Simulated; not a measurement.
in.yaml

```yaml
crystal:
  periodic: [false, false, false]
  atoms:
    - {symbol: Mo, position_ang: [0.000000, 0.000000, 0.000000]}
    - {symbol: Mo, position_ang: [0.000000, 0.000000, 1.887200]}
basis:
  gaussian: {orbitals: def2-SVP}
magnetization: {spin_polarized: false, initial_magnetization: 2}
correlation: {method: fic_mrcisd_q, electrons: outside_noble_gas, active_space: {window: {electrons: 4, orbitals: 4}, places: [1, 2]}}
accuracy: high
```

```sh
$ dft run in.yaml --threads 1 --pin off --events-out ev --progress --plain --max-ram 2393MiB
```

Q: How does this run end?

A: Refused. The input was made wrong on purpose (two definitions of the active space), so the run isn't a sound calculation of what was asked.
```
Error: invalid value for `correlation.active_space`: name one of window, places and ras
```

Timing: the run behind this (2 atoms in its input) lasted 0.03 s of wall time on one thread of Arm Neoverse V1. The host was shared, so the time is rough. The program was a development build.
